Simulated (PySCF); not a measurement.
C4H5O (doublet state).
InChI=1S/C4H5O/c5-4-2-1-3-4/h2H,1,3H2

The geometry is computed with GFN2-xTB (gas phase). This method treats the open shell by occupation alone, without spin polarisation.

Masses are those of the commonest isotopes; rigid-rotor values at the optimised geometry. 

Question: Give the principal moments of inertia and the rotational constants in MHz.

Answer: Ia = 40.30, Ib = 102.52, Ic = 136.41 u·Å²; 505379 MHz·u·Å²/I gives A = 12540, B = 4929, C = 3705 MHz.

Question: Classify the top.

Answer: An asymmetric top; Ray's κ = -0.723.

Question: What does the inertial defect say?

Answer: Not planar: Δ = Ic − Ia − Ib = -6.42 u·Å². For a rigid frame Δ = −2 Σ m c², so Σ m c² = 3.21 u·Å² lies off the ab plane: 3.19 from hydrogen and 0.02 from heavier atoms. The atom farthest from that plane is 0.94 Å away.

Question: Give the coordinates in the principal-axis frame, origin at the centre of mass.

Answer: The sense of each axis is arbitrary; atoms in the order of the calculation.
```json
{"atom": "O1", "mass (u)": "15.995", "a (Å)": "-1.788", "b (Å)": "0.005", "c (Å)": "0.013"}
{"atom": "C2", "mass (u)": "12.000", "a (Å)": "-0.576", "b (Å)": "-0.027", "c (Å)": "0.001"}
{"atom": "C3", "mass (u)": "12.000", "a (Å)": "0.423", "b (Å)": "-1.049", "c (Å)": "-0.007"}
{"atom": "C4", "mass (u)": "12.000", "a (Å)": "1.545", "b (Å)": "-0.080", "c (Å)": "0.029"}
{"atom": "C5", "mass (u)": "12.000", "a (Å)": "0.507", "b (Å)": "1.062", "c (Å)": "-0.027"}
{"atom": "H6", "mass (u)": "1.008", "a (Å)": "0.396", "b (Å)": "-2.110", "c (Å)": "-0.181"}
{"atom": "H7", "mass (u)": "1.008", "a (Å)": "2.143", "b (Å)": "-0.110", "c (Å)": "0.942"}
{"atom": "H8", "mass (u)": "1.008", "a (Å)": "2.235", "b (Å)": "-0.142", "c (Å)": "-0.816"}
{"atom": "H9", "mass (u)": "1.008", "a (Å)": "0.516", "b (Å)": "1.646", "c (Å)": "-0.943"}
{"atom": "H10", "mass (u)": "1.008", "a (Å)": "0.489", "b (Å)": "1.734", "c (Å)": "0.828"}
```

Question: Where do the levels up to J = 5 lie, in MHz?

Answer: Above 0(0,0):
J = 1: 1(0,1) 8634, 1(1,1) 16245, 1(1,0) 17469
J = 2: 2(0,2) 25767, 2(1,2) 32289, 2(1,1) 35963, 2(2,1) 58795, 2(2,0) 58931
J = 3: 3(0,3) 51136, 3(1,3) 56275, 3(1,2) 63612, 3(2,2) 84698, 3(2,1) 85368, 3(3,1) 125893, 3(3,0) 125902
J = 4: 4(0,4) 84403, 4(1,4) 88117, 4(1,3) 100296, 4(2,3) 119129, 4(2,2) 121070, 4(3,2) 160676, 4(3,1) 160743, 4(4,1) 218016, 4(4,0) 218016
J = 5: 5(0,5) 125245, 5(1,5) 127723, 5(1,4) 145829, 5(2,4) 161999, 5(2,3) 166264, 5(3,3) 204225, 5(3,2) 204486, 5(4,2) 261490, 5(4,1) 261495, 5(5,1) 335215, 5(5,0) 335215

For this open shell read J as N, the rotation without spin; fine and hyperfine splittings come on top. No frequency check. Constants of a rigid frame at the computed geometry: no zero-point averaging, no centrifugal distortion.

Timing: the calculation behind this (10 atoms in its input) needed 24 s on one thread (processor not recorded).
